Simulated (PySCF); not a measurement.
A molecule has these computed properties:

| Quantity | Result |
|---|---|
| orbital gap (PBE/def2-TZVPD, PySCF; gas phase, geometry B3LYP-D3(BJ)/def2-TZVP) | 3.61 eV |
| highest occupied level (PBE/def2-TZVPD, PySCF; gas phase, geometry B3LYP-D3(BJ)/def2-TZVP) | -7.26 eV |
| mean static polarisability (M06-2X/def2-TZVPD, PySCF; gas phase, geometry B3LYP-D3(BJ)/def2-TZVP) | 16.2 bohr³ |
| highest occupied level (PBE0/def2-TZVPD, PySCF; gas phase, geometry B3LYP-D3(BJ)/def2-TZVP) | -8.89 eV |
| orbital gap (PBE0/def2-TZVPD, PySCF; gas phase, geometry B3LYP-D3(BJ)/def2-TZVP) | 6.50 eV |
| orbital gap (M06-2X/def2-TZVPD, PySCF; gas phase, geometry B3LYP-D3(BJ)/def2-TZVP) | 9.22 eV |
| mean static polarisability (PBE/def2-TZVPD, PySCF; gas phase, geometry B3LYP-D3(BJ)/def2-TZVP) | 17.8 bohr³ |
| mean static polarisability (PBE0/def2-TZVPD, PySCF; gas phase, geometry B3LYP-D3(BJ)/def2-TZVP) | 16.6 bohr³ |
| dipole moment (PBE/def2-TZVPD, PySCF; gas phase, geometry B3LYP-D3(BJ)/def2-TZVP) | 0.73 D |

Task: To which candidate do these values belong?
A. C3H5 (SMILES C=[C]C, multiplicity 2)
B. C2H5Zn (SMILES C[CH2][Zn], multiplicity 2)
C. CH3NO (SMILES NC=O)
D. CF2 (SMILES F[C]F)

Result: D, CF2 (SMILES F[C]F). The others differ: CH3NO (SMILES NC=O) has orbital gap 5.26 eV (PBE/def2-TZVPD, PySCF) and orbital gap 7.81 eV (PBE0/def2-TZVPD, PySCF; gas phase, geometry PBE0-D3(BJ)/def2-TZVP); C2H5Zn (SMILES C[CH2][Zn], multiplicity 2) has mean static polarisability 73.7 bohr³ (PBE0/def2-TZVPD, PySCF; gas phase, geometry B3LYP-D3(BJ)/def2-SVP) and mean static polarisability 74.3 bohr³ (PBE/def2-TZVPD, PySCF; gas phase, geometry B3LYP-D3(BJ)/def2-SVP); C3H5 (SMILES C=[C]C, multiplicity 2) has mean static polarisability 42.0 bohr³ (PBE/def2-TZVPD, PySCF) and dipole moment 0.94 D (PBE/def2-TZVPD, PySCF).
